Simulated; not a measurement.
# C₃H₄O₂: geometry at several levels, part 2 of 4

Aim: geometry at several levels, for C₃H₄O₂, with the cost of each level.

Gaussian bases. Earlier steps stand in the parts before.

## 3. Relaxation, HF/6-31G*

The input, input.yaml:

```yaml
crystal:
  periodic: [false, false, false]
  atoms:
    - { symbol: C, position_ang: [0.9953386, 0.66282927, -1.70787844] }
    - { symbol: C, position_ang: [1.10856772, -0.67398411, -1.69379364] }
    - { symbol: O, position_ang: [-0.23310595, -1.19453732, 1.26852797] }
    - { symbol: C, position_ang: [-0.64922252, -0.11885212, 1.04742483] }
    - { symbol: O, position_ang: [-1.07504673, 0.95619699, 0.84232897] }
    - { symbol: H, position_ang: [1.73405967, 1.31233322, -1.20981869] }
    - { symbol: H, position_ang: [0.15894132, 1.17042442, -2.21533013] }
    - { symbol: H, position_ang: [0.37032246, -1.32346804, -2.19260803] }
    - { symbol: H, position_ang: [1.94170543, -1.18189231, -1.18132284] }
basis:
  gaussian: { orbitals: "6-31G*" }
hamiltonian:
  xc: hf
relax:
  f_tol: 0.002
  max_steps: 150
```

On the command line:

```console
dft run input.yaml --threads 4 --pin off --max-ram 10240MiB --backend cpu --events-out ev --progress --plain --runs-dir out
```

Standard output:

```text
Warning: RAYON_NUM_THREADS=4 ignored (pool sized by the plan → 4); use --threads N
The last accepted step is kept in <dir> (removed where the run ends without a failure and the disk answers)
Engine: dft, x86_64-unknown-linux-gnu
Functional definition: HF
  exchange = exact_x
  correlation = 0
894 factors; integrals over basis functions are off by at most 3.2e-4 eV
mean field evaluation 1: about -7225.3721 eV, gradient 4.2e1 eV
mean field evaluation 2: about -7225.4519 eV, gradient 4.2e1 eV
mean field evaluation 4: about -7228.9342 eV, gradient 3.6e0 eV
mean field evaluation 8: about -7228.9735 eV, gradient 1.3e-4 eV
mean field -7228.97345884 eV, -265.6598746383 hartree, gradient 2.2e-5 eV, S^2 0.000000; 0 other end points of the search recorded, 0 dependent functions left out
the calculation of the forces begins
reference -7228.97345884 eV, -265.6598746383 hartree; 19, 19 occupied and 64, 64 virtual orbitals, 894 factors
relax step   1: F+E_penalty+E_count = -7228.97345884 eV  Δ(F+E_penalty+E_count) = +0.000e0 eV  max|allowed force component| = 3.458e0 eV/Å  Δτ_max = 0.0000 Å  (35 SCF iters, accepted)
these checks for a lower state are left out or cut short: starts, cluster_reference, orbital_swaps, neighbouring_geometries, increment
894 factors; integrals over basis functions are off by at most 3.1e-4 eV
mean field evaluation 16: about -7229.1805 eV, gradient 3.8e-3 eV
mean field -7229.18045708 eV, -265.6674816832 hartree, gradient 3.8e-5 eV, S^2 0.000000; 0 other end points of the search recorded, 0 dependent functions left out
the calculation of the forces begins
reference -7229.18045708 eV, -265.6674816832 hartree; 19, 19 occupied and 64, 64 virtual orbitals, 894 factors
relax step   2: F+E_penalty+E_count = -7229.18045708 eV  Δ(F+E_penalty+E_count) = -2.070e-1 eV  max|allowed force component| = 2.495e-1 eV/Å  Δτ_max = 0.1948 Å  (33 SCF iters, accepted)
these checks for a lower state are left out or cut short: starts, cluster_reference, orbital_swaps, neighbouring_geometries, increment
894 factors; integrals over basis functions are off by at most 3.1e-4 eV
mean field -7229.15603535 eV, -265.6665842010 hartree, gradient 3.6e-5 eV, S^2 0.000000; 0 other end points of the search recorded, 0 dependent functions left out
the calculation of the forces begins
reference -7229.15603535 eV, -265.6665842010 hartree; 19, 19 occupied and 64, 64 virtual orbitals, 894 factors
relax step   3: F+E_penalty+E_count = -7229.15603535 eV  Δ(F+E_penalty+E_count) = +2.442e-2 eV  max|allowed force component| = 4.250e-1 eV/Å  Δτ_max = 0.0502 Å  (32 SCF iters, rejected (line search))
[... from here on, the SCF cycles and remarks between the steps are left out ...]
relax step   4: F+E_penalty+E_count = -7229.18799737 eV  Δ(F+E_penalty+E_count) = -7.540e-3 eV  max|allowed force component| = 5.566e-2 eV/Å  Δτ_max = 0.0251 Å  (33 SCF iters, accepted)
relax step   5: F+E_penalty+E_count = -7229.18837086 eV  Δ(F+E_penalty+E_count) = -3.735e-4 eV  max|allowed force component| = 6.093e-3 eV/Å  Δτ_max = 0.0312 Å  (33 SCF iters, accepted)
relax step   6: F+E_penalty+E_count = -7229.18841655 eV  Δ(F+E_penalty+E_count) = -4.569e-5 eV  max|allowed force component| = 2.290e-3 eV/Å  Δτ_max = 0.0110 Å  (34 SCF iters, accepted)
relax step   7: F+E_penalty+E_count = -7229.18844062 eV  Δ(F+E_penalty+E_count) = -2.408e-5 eV  max|allowed force component| = 1.321e-2 eV/Å  Δτ_max = 0.0123 Å  (34 SCF iters, accepted)
relax step   8: F+E_penalty+E_count = -7229.18844749 eV  Δ(F+E_penalty+E_count) = -6.864e-6 eV  max|allowed force component| = 8.252e-2 eV/Å  Δτ_max = 0.0311 Å  (33 SCF iters, accepted)
relax step   9: F+E_penalty+E_count = -7229.18849575 eV  Δ(F+E_penalty+E_count) = -4.826e-5 eV  max|allowed force component| = 3.757e-2 eV/Å  Δτ_max = 0.0039 Å  (28 SCF iters, accepted)
relax step  10: F+E_penalty+E_count = -7229.18853043 eV  Δ(F+E_penalty+E_count) = -3.468e-5 eV  max|allowed force component| = 9.440e-4 eV/Å  Δτ_max = 0.0086 Å  (34 SCF iters, accepted)
relax step  11: F+E_penalty+E_count = -7229.18856791 eV  Δ(F+E_penalty+E_count) = -3.748e-5 eV  max|allowed force component| = 8.541e-3 eV/Å  Δτ_max = 0.0199 Å  (33 SCF iters, accepted)
relax step  12: F+E_penalty+E_count = -7229.18501899 eV  Δ(F+E_penalty+E_count) = +3.549e-3 eV  max|allowed force component| = 6.698e-1 eV/Å  Δτ_max = 0.1064 Å  (34 SCF iters, rejected (line search))
relax step  13: F+E_penalty+E_count = -7229.18859046 eV  Δ(F+E_penalty+E_count) = -2.255e-5 eV  max|allowed force component| = 1.581e-2 eV/Å  Δτ_max = 0.0131 Å  (34 SCF iters, accepted)
relax step  14: F+E_penalty+E_count = -7229.18847416 eV  Δ(F+E_penalty+E_count) = +1.163e-4 eV  max|allowed force component| = 1.472e-1 eV/Å  Δτ_max = 0.0454 Å  (33 SCF iters, rejected (line search))
relax step  15: F+E_penalty+E_count = -7229.18663245 eV  Δ(F+E_penalty+E_count) = +1.958e-3 eV  max|allowed force component| = 1.282e-1 eV/Å  Δτ_max = 0.0072 Å  (27 SCF iters, rejected (line search))
relax step  16: F+E_penalty+E_count = -7229.18860023 eV  Δ(F+E_penalty+E_count) = -9.771e-6 eV  max|allowed force component| = 4.131e-3 eV/Å  Δτ_max = 0.0035 Å  (26 SCF iters, accepted)
relax step  17: F+E_penalty+E_count = -7229.18863791 eV  Δ(F+E_penalty+E_count) = -3.768e-5 eV  max|allowed force component| = 2.868e-2 eV/Å  Δτ_max = 0.0266 Å  (33 SCF iters, accepted)
relax step  18: F+E_penalty+E_count = -7229.18862528 eV  Δ(F+E_penalty+E_count) = +1.263e-5 eV  max|allowed force component| = 8.385e-2 eV/Å  Δτ_max = 0.0286 Å  (33 SCF iters, rejected (line search))
relax step  19: F+E_penalty+E_count = -7229.18866426 eV  Δ(F+E_penalty+E_count) = -2.634e-5 eV  max|allowed force component| = 1.567e-2 eV/Å  Δτ_max = 0.0140 Å  (34 SCF iters, accepted)
relax step  20: F+E_penalty+E_count = -7229.18864217 eV  Δ(F+E_penalty+E_count) = +2.208e-5 eV  max|allowed force component| = 8.978e-2 eV/Å  Δτ_max = 0.0361 Å  (33 SCF iters, rejected (line search))
relax step  21: F+E_penalty+E_count = -7229.18868731 eV  Δ(F+E_penalty+E_count) = -2.305e-5 eV  max|allowed force component| = 1.580e-2 eV/Å  Δτ_max = 0.0178 Å  (33 SCF iters, accepted)
relax step  22: F+E_penalty+E_count = -7229.18869063 eV  Δ(F+E_penalty+E_count) = -3.317e-6 eV  max|allowed force component| = 3.884e-2 eV/Å  Δτ_max = 0.0182 Å  (33 SCF iters, accepted)
relax step  23: F+E_penalty+E_count = -7229.18870242 eV  Δ(F+E_penalty+E_count) = -1.180e-5 eV  max|allowed force component| = 4.482e-2 eV/Å  Δτ_max = 0.0097 Å  (34 SCF iters, accepted)
relax step  24: F+E_penalty+E_count = -7229.18871986 eV  Δ(F+E_penalty+E_count) = -1.744e-5 eV  max|allowed force component| = 1.376e-2 eV/Å  Δτ_max = 0.0005 Å  (26 SCF iters, accepted)
relax step  25: F+E_penalty+E_count = -7229.18872682 eV  Δ(F+E_penalty+E_count) = -6.962e-6 eV  max|allowed force component| = 4.057e-4 eV/Å  Δτ_max = 0.0039 Å  (26 SCF iters, accepted)
relax step  26: F+E_penalty+E_count = -7229.18873633 eV  Δ(F+E_penalty+E_count) = -9.506e-6 eV  max|allowed force component| = 4.074e-3 eV/Å  Δτ_max = 0.0117 Å  (34 SCF iters, accepted)
relax step  27: F+E_penalty+E_count = -7229.18870098 eV  Δ(F+E_penalty+E_count) = +3.535e-5 eV  max|allowed force component| = 8.284e-2 eV/Å  Δτ_max = 0.0342 Å  (33 SCF iters, rejected (line search))
relax step  28: F+E_penalty+E_count = -7229.18874544 eV  Δ(F+E_penalty+E_count) = -9.111e-6 eV  max|allowed force component| = 2.028e-2 eV/Å  Δτ_max = 0.0167 Å  (33 SCF iters, accepted)
relax step  29: F+E_penalty+E_count = -7229.18874931 eV  Δ(F+E_penalty+E_count) = -3.869e-6 eV  max|allowed force component| = 1.752e-2 eV/Å  Δτ_max = 0.0081 Å  (34 SCF iters, accepted)
relax step  30: F+E_penalty+E_count = -7229.18875402 eV  Δ(F+E_penalty+E_count) = -4.714e-6 eV  max|allowed force component| = 1.894e-2 eV/Å  Δτ_max = 0.0108 Å  (34 SCF iters, accepted)
relax step  31: F+E_penalty+E_count = -7229.18875835 eV  Δ(F+E_penalty+E_count) = -4.328e-6 eV  max|allowed force component| = 2.991e-2 eV/Å  Δτ_max = 0.0157 Å  (34 SCF iters, accepted)
relax step  32: F+E_penalty+E_count = -7229.18876383 eV  Δ(F+E_penalty+E_count) = -5.479e-6 eV  max|allowed force component| = 2.090e-2 eV/Å  Δτ_max = 0.0012 Å  (26 SCF iters, accepted)
relax step  33: F+E_penalty+E_count = -7229.18876929 eV  Δ(F+E_penalty+E_count) = -5.462e-6 eV  max|allowed force component| = 3.370e-4 eV/Å  Δτ_max = 0.0014 Å  (26 SCF iters, accepted)
relax step  34: F+E_penalty+E_count = -7229.18877077 eV  Δ(F+E_penalty+E_count) = -1.474e-6 eV  max|allowed force component| = 2.350e-3 eV/Å  Δτ_max = 0.0052 Å  (27 SCF iters, accepted)
relax step  35: F+E_penalty+E_count = -7229.18877135 eV  Δ(F+E_penalty+E_count) = -5.782e-7 eV  max|allowed force component| = 1.374e-2 eV/Å  Δτ_max = 0.0119 Å  (34 SCF iters, accepted)
relax step  36: F+E_penalty+E_count = -7229.18877241 eV  Δ(F+E_penalty+E_count) = -1.070e-6 eV  max|allowed force component| = 5.743e-3 eV/Å  Δτ_max = 0.0025 Å  (27 SCF iters, accepted)
relax step  37: F+E_penalty+E_count = -7229.18877310 eV  Δ(F+E_penalty+E_count) = -6.810e-7 eV  max|allowed force component| = 2.407e-3 eV/Å  Δτ_max = 0.0014 Å  (26 SCF iters, accepted)
these checks for a lower state are left out or cut short: starts, cluster_reference, orbital_swaps, neighbouring_geometries, increment
894 factors; integrals over basis functions are off by at most 3.0e-4 eV
mean field evaluation 256: about -7229.1888 eV, gradient 8.5e-4 eV
mean field -7229.18877400 eV, -265.6677873245 hartree, gradient 1.3e-5 eV, S^2 0.000000; 0 other end points of the search recorded, 0 dependent functions left out
the calculation of the forces begins
reference -7229.18877400 eV, -265.6677873245 hartree; 19, 19 occupied and 64, 64 virtual orbitals, 894 factors
relax step  38: F+E_penalty+E_count = -7229.18877400 eV  Δ(F+E_penalty+E_count) = -9.070e-7 eV  max|allowed force component| = 1.004e-3 eV/Å  Δτ_max = 0.0060 Å  (27 SCF iters, accepted)
894 factors; integrals over basis functions are off by at most 3.0e-4 eV
mean field -7229.18877400 eV, -265.6677873245 hartree, gradient 1.3e-5 eV, S^2 0.000000; 1 other end points of the search recorded, 0 dependent functions left out
the calculation of the forces begins
reference -7229.18877400 eV, -265.6677873245 hartree; 19, 19 occupied and 64, 64 virtual orbitals, 894 factors
Total energy: -7229.18877400 eV, -265.6677873245 hartree
Atom 0 at     1.017977     0.650663    -1.820078 Å, force     0.000892     0.000060    -0.000937 eV/Å
Atom 1 at     1.200863    -0.653377    -1.760985 Å, force     0.000352     0.000023    -0.000691 eV/Å
Atom 2 at    -0.599483    -1.256564     1.297568 Å, force     0.000060    -0.001004     0.000137 eV/Å
Atom 3 at    -0.766735    -0.127496     1.231014 Å, force     0.000105     0.000028    -0.000211 eV/Å
Atom 4 at    -0.942755     1.000982     1.178578 Å, force    -0.000181     0.000983     0.000100 eV/Å
Atom 5 at     1.706523     1.341660    -1.366135 Å, force    -0.000701    -0.000162     0.000600 eV/Å
Atom 6 at     0.173959     1.083198    -2.328159 Å, force    -0.000044    -0.000072     0.000268 eV/Å
Atom 7 at     0.514443    -1.344233    -2.218341 Å, force    -0.000235     0.000045     0.000739 eV/Å
Atom 8 at     2.046768    -1.085783    -1.255932 Å, force    -0.000247     0.000098    -0.000006 eV/Å
Dipole moment:     0.022035     0.001484    -0.035486 e Å
```

Run time: 33 s. Hardware: 4 threads of Intel Xeon at 2.70GHz, shared host; peak memory 0.16 GiB.

Step by step:

```csv
step,energy from step 1 (eV),largest force component (eV/Å)
1,0.0000,3.4577
2,-0.2070,0.2495
3,-0.1826,0.4250
4,-0.2145,0.0557
5,-0.2149,0.0061
6,-0.2150,0.0023
7,-0.2150,0.0132
8,-0.2150,0.0825
9,-0.2150,0.0376
10,-0.2151,0.0009
11,-0.2151,0.0085
12,-0.2116,0.6698
13,-0.2151,0.0158
14,-0.2150,0.1472
15,-0.2132,0.1282
16,-0.2151,0.0041
17,-0.2152,0.0287
18,-0.2152,0.0839
19,-0.2152,0.0157
20,-0.2152,0.0898
21,-0.2152,0.0158
22,-0.2152,0.0388
23,-0.2152,0.0448
24,-0.2153,0.0138
25,-0.2153,0.0004
26,-0.2153,0.0041
27,-0.2152,0.0828
28,-0.2153,0.0203
29,-0.2153,0.0175
30,-0.2153,0.0189
31,-0.2153,0.0299
32,-0.2153,0.0209
33,-0.2153,0.0003
34,-0.2153,0.0024
35,-0.2153,0.0137
36,-0.2153,0.0057
37,-0.2153,0.0024
38,-0.2153,0.0010
```

Step 1 is the start. Steps 3, 12, 14, 15, 18, 20, 27 were tried and not accepted.

Before: Bond lengths: C1–C2 1.342 Å, O3–C4 1.174 Å, C4–O5 1.174 Å, C1–H6 1.103 Å, C1–H7 1.102 Å, C2–H8 1.103 Å, C2–H9 1.102 Å. Angles: C1–C2–H8 121.7°, C1–C2–H9 121.9°, H8–C2–H9 116.4°, C2–C1–H6 121.7°, C2–C1–H7 121.9°, H6–C1–H7 116.4°, O3–C4–O5 179.1°.

After: Bond lengths: C1–C2 1.318 Å, O3–C4 1.143 Å, C4–O5 1.143 Å, C1–H6 1.076 Å, C1–H7 1.076 Å, C2–H8 1.076 Å, C2–H9 1.076 Å. Angles: C1–C2–H8 121.8°, C1–C2–H9 121.9°, H8–C2–H9 116.3°, C2–C1–H6 121.8°, C2–C1–H7 121.9°, H6–C1–H7 116.3°, O3–C4–O5 179.2°.

(Continued in part 3 of 4.)
